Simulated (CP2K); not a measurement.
# PH3S (phosphinothious acid) at GFN2-xTB

Aim: the energy change on altering one bond length of PH3S (phosphinothious acid) at GFN2-xTB, from 2 runs. 

The results are computed with CP2K 2026.2.

3 further runs of the same task are left out: 3 set aside as unsound or not needed.

## 1. The molecule

The species is PH3S (5 atoms), meant as a singlet with charge 0. SMILES: `PS`. The coordinates come from a GFN2-xTB relaxation. This is one conformer, not always the lowest.

Bond lengths: P1–S2 2.089 Å, P1–H3 1.396 Å, P1–H4 1.396 Å, S2–H5 1.331 Å. Angles: P1–S2–H5 95.2°, S2–P1–H3 95.9°, S2–P1–H4 95.9°, H3–P1–H4 92.0°.

## 2. Energy and gradient at GFN2-xTB

molecule.inp reads:

```
&GLOBAL
  PROJECT molecule
  RUN_TYPE ENERGY_FORCE
  PRINT_LEVEL MEDIUM
&END GLOBAL

&FORCE_EVAL
  METHOD QS
  &DFT
    # Quickstep
    &QS
      METHOD XTB
      EPS_DEFAULT 1.0E-10
      &XTB
        GFN_TYPE TBLITE
        &TBLITE
          METHOD GFN2
        &END TBLITE
        CHECK_ATOMIC_CHARGES F
      &END XTB
    &END QS
    &POISSON
      PERIODIC NONE
      POISSON_SOLVER ANALYTIC
    &END POISSON
    &SCF
      SCF_GUESS ATOMIC
      EPS_SCF 1.0E-06
      MAX_SCF 150
      ADDED_MOS 4
      &DIAGONALIZATION
        ALGORITHM STANDARD
      &END DIAGONALIZATION
      &MIXING
        METHOD DIRECT_P_MIXING
        ALPHA 0.4
      &END MIXING
      &SMEAR ON
        METHOD FERMI_DIRAC
        ELECTRONIC_TEMPERATURE [K] 300
      &END SMEAR
    &END SCF
    # extra output
    &PRINT
      &MOMENTS
        PERIODIC F
        REFERENCE COM
        MAX_MOMENT 1
      &END MOMENTS
      &MO ON
        ENERGIES T
        OCCUPATION_NUMBERS T
        NDIGITS 6
        &EACH
          QS_SCF 0
        &END EACH
        ADD_LAST NUMERIC
      &END MO
      &HIRSHFELD OFF
      &END HIRSHFELD
    &END PRINT
  &END DFT
  &SUBSYS
    &CELL
      ABC 18.1 19.3 17.3
      PERIODIC NONE
    &END CELL
    &COORD
      P      8.831055     9.090370     9.121015
      S     10.090625    10.503350     8.237915
      H      9.593045     7.976550     8.765545
      H      7.994665     8.931180     8.014455
      H     10.105335    11.323450     9.285545
    &END COORD
  &END SUBSYS
  # extra output
  &PRINT
    &FORCES ON
    &END FORCES
  &END PRINT
&END FORCE_EVAL
```

The run is started by

```console
OMP_NUM_THREADS=1 cp2k.psmp molecule.inp > molecule.out
```

Output:

```text
CP2K| version string:                                       CP2K version 2026.2
[...]
 GLOBAL| Method name                                                        CP2K
[...]
 GLOBAL| Run type                                                   ENERGY_FORCE
[...]
                             - Atoms:                                          5
[...]
                             - Spherical basis functions:                     21
[...]
 Number of electrons:                                                         14
[...]
  *** SCF run converged in    12 steps ***
[...]
  Fermi energy:                                                -0.27276029664235
[...]
 TB_DIPOLE| Moment [Debye]         -0.30148145       0.01230943       0.69046091
 TB_DIPOLE| Derivative [a.u.]       0.00000000       0.00000000       0.00000000
[...]
 ENERGY| Total FORCE_EVAL ( QS ) energy [hartree]             -7.302810894158482
 FORCES| Atomic forces [hartree/bohr]
 FORCES|   Atom     x               y               z               |f|
 FORCES|      1  5.81301359E-05  8.94180694E-05 -3.39313590E-04   3.55680216E-04
 FORCES|      2 -1.30927164E-04  1.83837876E-04  4.46269117E-04   5.00094402E-04
 FORCES|      3 -2.06048809E-04 -1.47350535E-05 -3.35068855E-05   2.09274807E-04
 FORCES|      4  2.79121666E-04 -5.14312906E-05  2.66751673E-04   3.89500369E-04
 FORCES|      5 -2.75829402E-07 -2.07089601E-04 -3.40200314E-04   3.98274319E-04
 FORCES| Sum     7.58094488E-18  1.04354459E-17 -2.24971951E-17
 FORCES| Total atomic force                                       2.59324708E-17
[...]
```

Run time: 0.26 s. Hardware: 1 thread of Arm Neoverse V1, shared host.

## 3. The distorted shape at the same level

mol.inp reads:

```
&GLOBAL
  PROJECT_NAME mol
  RUN_TYPE ENERGY_FORCE
  PRINT_LEVEL MEDIUM
&END GLOBAL

&FORCE_EVAL
  METHOD QS
  &DFT
    # Quickstep
    &QS
      METHOD XTB
      EPS_DEFAULT 1.0E-10
      &XTB
        GFN_TYPE TBLITE
        &TBLITE
          METHOD GFN2
        &END TBLITE
        CHECK_ATOMIC_CHARGES F
      &END XTB
    &END QS
    &POISSON
      PERIODIC NONE
      POISSON_SOLVER ANALYTIC
    &END POISSON
    &SCF
      SCF_GUESS ATOMIC
      EPS_SCF 1.0E-06
      MAX_SCF 150
      ADDED_MOS 4
      &DIAGONALIZATION
        ALGORITHM STANDARD
      &END DIAGONALIZATION
      &MIXING
        METHOD DIRECT_P_MIXING
        ALPHA 0.4
      &END MIXING
      &SMEAR ON
        METHOD FERMI_DIRAC
        ELECTRONIC_TEMPERATURE [K] 300
      &END SMEAR
    &END SCF
    &PRINT
      &MOMENTS
        PERIODIC F
        REFERENCE COM
        MAX_MOMENT 1
      &END MOMENTS
      &MO ON
        ENERGIES T
        OCCUPATION_NUMBERS T
        NDIGITS 6
        &EACH
          QS_SCF 0
        &END EACH
        ADD_LAST NUMERIC
      &END MO
      &HIRSHFELD OFF
      &END HIRSHFELD
    &END PRINT
  &END DFT
  &SUBSYS
    # vacuum box
    &CELL
      ABC 18.9 19.3 18.4
      PERIODIC NONE
    &END CELL
    &COORD
      P      9.649252     9.090370    10.224298
      S     10.908822    10.503350     9.341198
      H     10.411242     7.976550     9.868828
      H      7.976468     8.771989     8.011172
      H     10.923532    11.323450    10.388828
    &END COORD
  &END SUBSYS
  # extra output
  &PRINT
    &FORCES ON
    &END FORCES
  &END PRINT
&END FORCE_EVAL
```

The run is started by

```console
OMP_NUM_THREADS=1 cp2k.psmp -i mol.inp > mol.out 2>&1
```

Output:

```text
CP2K| version string:                                       CP2K version 2026.2
[...]
 GLOBAL| Method name                                                        CP2K
[...]
 GLOBAL| Run type                                                   ENERGY_FORCE
[...]
                             - Atoms:                                          5
[...]
                             - Spherical basis functions:                     21
[...]
 Number of electrons:                                                         14
[...]
  *** SCF run converged in    20 steps ***
[...]
  Fermi energy:                                                -0.35881087852450
[...]
 TB_DIPOLE| Moment [Debye]          1.39865487       0.58092787       2.13397352
 TB_DIPOLE| Derivative [a.u.]       0.00000000       0.00000000       0.00000000
[...]
 ENERGY| Total FORCE_EVAL ( QS ) energy [hartree]             -7.188400661056997
 FORCES| Atomic forces [hartree/bohr]
 FORCES|   Atom     x               y               z               |f|
 FORCES|      1 -1.64669794E-02  4.76657139E-03 -2.15329877E-02   2.75236475E-02
 FORCES|      2  8.64372096E-04 -8.76761430E-03  3.46067581E-03   9.46543590E-03
 FORCES|      3  5.95661757E-04 -1.63167843E-03 -6.20991738E-03   6.44827583E-03
 FORCES|      4  1.81534996E-02  2.42250363E-03  2.45119137E-02   3.05982350E-02
 FORCES|      5 -3.14655403E-03  3.21021771E-03 -2.29684439E-04   4.50100599E-03
 FORCES| Sum     7.37257477E-18 -9.54097912E-18  8.99887803E-18
 FORCES| Total atomic force                                       1.50454294E-17
[...]
```

Run time: 0.28 s. Hardware: 1 thread of Arm Neoverse V1, shared host.

## 4. Results

Level: GFN2-xTB.

| quantity | value |
| --- | --- |
| first shape: total energy | -7.30281 Eh |
| first shape: dipole moment (from atomic charges alone) | 0.75 D |
| first shape: HOMO energy | -10.82 eV |
| first shape: LUMO energy | -6.51 eV |
| first shape: HOMO–LUMO gap | 4.31 eV |
| first shape: largest force on an atom | 0.026 eV/Å |
| distorted shape: total energy | -7.18840 Eh |
| distorted shape: dipole moment (from atomic charges alone) | 2.62 D |
| distorted shape: HOMO energy | -10.20 eV |
| distorted shape: LUMO energy | -9.32 eV |
| distorted shape: HOMO–LUMO gap | 0.88 eV |
| distorted shape: largest force on an atom | 1.573 eV/Å |
| energy change with the P1–H4 bond stretched from 1.396 to 2.792 Å | 3.113 eV |

In words: One bond (distorted shape) is far stretched, which a spin-restricted single reference describes badly. With the P1–H4 bond stretched from 1.396 to 2.792 Å the energy rises by 3.11 eV (300 kJ/mol). A restricted reference can't describe the breaking bond well at this length. The dipole (first shape) comes from point charges on the atoms alone, without atomic dipoles, so it is partial. The dipole (distorted shape) comes from point charges on the atoms alone, without atomic dipoles, so it is partial.
